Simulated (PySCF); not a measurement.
# HNO (nitroxyl): BCCD(T)/STO-6G

What is the energy change on altering one bond length of HNO (nitroxyl) at BCCD(T)/STO-6G? 

Program for the calculation: PySCF 2.14.0.

10 further runs of the same task are left out: 1 that didn't finish, 9 set aside as unsound or not needed.

**1. The molecule**

The species is HNO (3 atoms), meant as a singlet with charge 0. As SMILES, `N=O`. The coordinates come from a PBE0-D4/def2-TZVP relaxation.

Bond lengths: N1–O2 1.190 Å, N1–H3 1.063 Å. Angles: O2–N1–H3 108.9°.

**2. The energy at BCCD(T)/STO-6G**

Input file mol.xyz:

```xyz
3

N     -0.283700     0.312790    -0.117160
O      0.755300     0.397200     0.456500
H     -0.471600    -0.709980    -0.339350
```

Input file run.py:

```python
from pyscf import gto, cc
from pyscf.cc.bccd import bccd_kernel_

molecule = gto.M(
    atom='mol.xyz',
    verbose=3,
    basis='sto-6g',
    charge=0,
    max_memory=1860,
    spin=0,
)

mf = molecule.RHF()
mf.conv_tol = 1e-10
mf.kernel()
if not mf.converged:
    mf = mf.newton().run(mf.mo_coeff, mf.mo_occ)

mycc = cc.CCSD(mf, frozen=2).run()
mycc = bccd_kernel_(mycc, diis=True)
e_t = mycc.ccsd_t()
etot = mycc.e_tot + e_t
print('Final energy', etot)
```

Launch:

```bash
$ OMP_NUM_THREADS=1 python run.py
```

What it wrote:

```text
converged SCF energy = -129.294865860362
E(CCSD) = -129.4368455396618  E_corr = -0.1419796793002032
BCCD loop starts.

******** <class 'pyscf.cc.ccsd.CCSD'> ********
CC2 = 0
CCSD nocc = 6, nmo = 9
frozen orbitals 2
max_cycle = 50
direct = 0
conv_tol = 1e-07
conv_tol_normt = 1e-05
diis_space = 6
diis_start_cycle = 0
diis_start_energy_diff = 1e+09
Init E_corr(CCSD) = -0.14171638936499
cycle = 1  E_corr(CCSD) = -0.144706965096458  dE = -0.00299057573  norm(t1,t2) = 0.0300017
cycle = 2  E_corr(CCSD) = -0.143432636228175  dE = 0.00127432887  norm(t1,t2) = 0.00651326
cycle = 3  E_corr(CCSD) = -0.143602542935512  dE = -0.000169906707  norm(t1,t2) = 0.00384561
cycle = 4  E_corr(CCSD) = -0.143506840926569  dE = 9.57020089e-05  norm(t1,t2) = 0.00183132
cycle = 5  E_corr(CCSD) = -0.143512064542286  dE = -5.22361572e-06  norm(t1,t2) = 0.000323997
cycle = 6  E_corr(CCSD) = -0.143514279242916  dE = -2.21470063e-06  norm(t1,t2) = 6.8268e-05
cycle = 7  E_corr(CCSD) = -0.143515741371433  dE = -1.46212852e-06  norm(t1,t2) = 3.13979e-05
cycle = 8  E_corr(CCSD) = -0.143516363955118  dE = -6.22583685e-07  norm(t1,t2) = 1.60438e-05
cycle = 9  E_corr(CCSD) = -0.143516385504505  dE = -2.15493864e-08  norm(t1,t2) = 1.08257e-05
cycle = 10  E_corr(CCSD) = -0.143516233647295  dE = 1.5185721e-07  norm(t1,t2) = 4.468e-06
cycle = 11  E_corr(CCSD) = -0.143515998147761  dE = 2.35499534e-07  norm(t1,t2) = 1.58681e-06
cycle = 12  E_corr(CCSD) = -0.143515983117609  dE = 1.50301519e-08  norm(t1,t2) = 4.39125e-07
CCSD converged
E(CCSD) = -129.4364192627663  E_corr = -0.1435159831176091
BCC iter:    0  E:    -129.436419262766  dE:    4.263e-04  |t1|:    4.173e-03

******** <class 'pyscf.cc.ccsd.CCSD'> ********
CC2 = 0
CCSD nocc = 6, nmo = 9
frozen orbitals 2
max_cycle = 50
direct = 0
conv_tol = 1e-07
conv_tol_normt = 1e-05
diis_space = 6
diis_start_cycle = 0
diis_start_energy_diff = 1e+09
Init E_corr(CCSD) = -0.143373402448618
cycle = 1  E_corr(CCSD) = -0.143163292938787  dE = 0.00021010951  norm(t1,t2) = 0.00481901
cycle = 2  E_corr(CCSD) = -0.14326968756758  dE = -0.000106394629  norm(t1,t2) = 0.000634137
cycle = 3  E_corr(CCSD) = -0.143253690202613  dE = 1.5997365e-05  norm(t1,t2) = 0.000242338
cycle = 4  E_corr(CCSD) = -0.143260788265914  dE = -7.0980633e-06  norm(t1,t2) = 7.71638e-05
cycle = 5  E_corr(CCSD) = -0.14326109230986  dE = -3.04043945e-07  norm(t1,t2) = 2.41017e-05
cycle = 6  E_corr(CCSD) = -0.143261498842604  dE = -4.06532744e-07  norm(t1,t2) = 8.64267e-06
cycle = 7  E_corr(CCSD) = -0.143261408965192  dE = 8.98774113e-08  norm(t1,t2) = 1.60628e-06
CCSD converged
E(CCSD) = -129.4364487578806  E_corr = -0.1432614089651924
BCC iter:    1  E:    -129.436448757881  dE:   -2.950e-05  |t1|:    8.463e-04

******** <class 'pyscf.cc.ccsd.CCSD'> ********
CC2 = 0
CCSD nocc = 6, nmo = 9
frozen orbitals 2
max_cycle = 50
direct = 0
conv_tol = 1e-07
conv_tol_normt = 1e-05
diis_space = 6
diis_start_cycle = 0
diis_start_energy_diff = 1e+09
Init E_corr(CCSD) = -0.143273264770886
cycle = 1  E_corr(CCSD) = -0.143306892643786  dE = -3.36278729e-05  norm(t1,t2) = 0.00091118
cycle = 2  E_corr(CCSD) = -0.143289089254823  dE = 1.7803389e-05  norm(t1,t2) = 9.21481e-05
cycle = 3  E_corr(CCSD) = -0.143292101164228  dE = -3.0119094e-06  norm(t1,t2) = 3.26694e-05
cycle = 4  E_corr(CCSD) = -0.143291687120842  dE = 4.14043386e-07  norm(t1,t2) = 1.00032e-05
cycle = 5  E_corr(CCSD) = -0.143291713853102  dE = -2.67322602e-08  norm(t1,t2) = 2.63679e-06
CCSD converged
E(CCSD) = -129.4364437979287  E_corr = -0.1432917138531024
BCC iter:    2  E:    -129.436443797929  dE:    4.960e-06  |t1|:    4.671e-05

******** <class 'pyscf.cc.ccsd.CCSD'> ********
CC2 = 0
CCSD nocc = 6, nmo = 9
frozen orbitals 2
max_cycle = 50
direct = 0
conv_tol = 1e-07
conv_tol_normt = 1e-05
diis_space = 6
diis_start_cycle = 0
diis_start_energy_diff = 1e+09
Init E_corr(CCSD) = -0.143291695578016
cycle = 1  E_corr(CCSD) = -0.143291148879998  dE = 5.46698019e-07  norm(t1,t2) = 4.60003e-05
cycle = 2  E_corr(CCSD) = -0.143291615396941  dE = -4.66516943e-07  norm(t1,t2) = 5.93311e-06
cycle = 3  E_corr(CCSD) = -0.143291452449466  dE = 1.62947475e-07  norm(t1,t2) = 1.66831e-06
cycle = 4  E_corr(CCSD) = -0.143291459642906  dE = -7.19344004e-09  norm(t1,t2) = 7.68535e-07
CCSD converged
E(CCSD) = -129.4364438882212  E_corr = -0.1432914596429059
BCC iter:    3  E:    -129.436443888221  dE:   -9.029e-08  |t1|:    1.075e-06
CCSD(T) correction = -0.00199846741520149
Final energy -129.43844235563645
```

It took 1.3 s on 1 thread of Arm Neoverse V1, shared host; peak memory 0.12 GiB.

**3. The distorted shape at the same level**

Input file run.py:

```python
from pyscf import gto, cc
from pyscf.cc.bccd import bccd_kernel_

mol = gto.M(
    atom='N -0.058218 1.540123 0.149470; O 0.980782 1.624533 0.723130; H -0.471600 -0.709980 -0.339350',
    basis='sto-6g',
    verbose=4,
    max_memory=1860,
    charge=0,
)

mf = mol.RHF()
mf.conv_tol = 1e-10
mf.kernel()
if not mf.converged:
    mf = mf.newton().run(mf.mo_coeff, mf.mo_occ)

mycc = cc.CCSD(mf, frozen=2).run()
mycc = bccd_kernel_(mycc, diis=True)
e_t = mycc.ccsd_t()
e_final = mycc.e_tot + e_t
print('E(%s) = %.9f' % ('BCCD(T)', e_final))
```

Launch:

```bash
$ OMP_NUM_THREADS=1 python run.py
```

What it wrote:

```text
PySCF version 2.14.0

[INPUT] num. atoms = 3
[INPUT] num. electrons = 16
[INPUT] charge = 0
[INPUT] spin (= nelec alpha-beta = 2S) = 0
[INPUT] symmetry False subgroup None
[INPUT] Mole.unit = angstrom
[INPUT] Symbol           X                Y                Z      unit          X                Y                Z       unit  Magmom
[INPUT]  1 N     -0.058218000000   1.540123000000   0.149470000000 AA   -0.110016075520   2.910410668144   0.282457363839 Bohr   0.0
[INPUT]  2 O      0.980782000000   1.624533000000   0.723130000000 AA    1.853409367903   3.069922450318   1.366517652457 Bohr   0.0
[INPUT]  3 H     -0.471600000000  -0.709980000000  -0.339350000000 AA   -0.891194840345  -1.341667753919  -0.641278560371 Bohr   0.0

nuclear repulsion = 27.925344326414
number of shells = 7
number of NR pGTOs = 66
number of NR cGTOs = 11
basis = sto-6g
ecp = {}

[... 41 lines left out ...]
converged SCF energy = -129.055652174812
[... 12 lines left out ...]
Init t2, MP2 energy = -129.304490379339  E_corr(MP2) -0.248838204526964
[... 16 lines left out ...]
CCSD converged
[... 27 lines left out ...]
CCSD converged
[... 25 lines left out ...]
CCSD converged
[... 22 lines left out ...]
CCSD converged
[... 22 lines left out ...]
CCSD converged
[... 3 lines left out ...]
******** <class 'pyscf.cc.ccsd.CCSD'> ********
CC2 = 0
CCSD nocc = 6, nmo = 9
frozen orbitals 2
max_cycle = 50
direct = 0
conv_tol = 1e-07
conv_tol_normt = 1e-05
diis_space = 6
diis_start_cycle = 0
diis_start_energy_diff = 1e+09
Init E_corr(CCSD) = -0.306694691528351
cycle = 1  E_corr(CCSD) = -0.306694545623445  dE = 1.45904906e-07  norm(t1,t2) = 2.66518e-05
cycle = 2  E_corr(CCSD) = -0.306695537364978  dE = -9.91741533e-07  norm(t1,t2) = 2.12748e-05
cycle = 3  E_corr(CCSD) = -0.306694855938055  dE = 6.81426923e-07  norm(t1,t2) = 2.04991e-05
cycle = 4  E_corr(CCSD) = -0.306694771349913  dE = 8.45881421e-08  norm(t1,t2) = 6.57159e-07
CCSD converged
E(CCSD) = -129.3586913871041  E_corr = -0.306694771349913
BCC iter:    4  E:    -129.358691387104  dE:   -2.560e-07  |t1|:    9.599e-07
CCSD(T) correction = -0.0304506687413303
E(BCCD(T)) = -129.389142056
```

Wall time 1.3 s (1 thread of Arm Neoverse V1, shared host); peak memory 0.12 GiB.

**4. What came out**

Level: BCCD(T)/STO-6G, 2 core orbitals frozen.

```
                                                         quantity          value
                                        first shape: total energy  -129.43844 Eh
         first shape: correlation energy (2 core orbitals frozen)     -143.6 mEh
                                      first shape: (T) correction      -2.00 mEh
                                    distorted shape: total energy  -129.38914 Eh
     distorted shape: correlation energy (2 core orbitals frozen)     -333.5 mEh
                                  distorted shape: (T) correction     -30.45 mEh
energy change with the N1–H3 bond stretched from 1.063 to 2.339 Å       1.342 eV
```

**Reading.** With the N1–H3 bond stretched from 1.063 to 2.339 Å the energy rises by 1.34 eV (31 kcal/mol). The first shape isn't relaxed at this level, so the change isn't measured from a minimum. A restricted reference can't describe the breaking bond well at this length. The minimal basis adds a large error of its own. The triples (first shape) make up 1.4 % of the correlation energy. The triples (distorted shape) make up 9.1 % of the correlation energy.
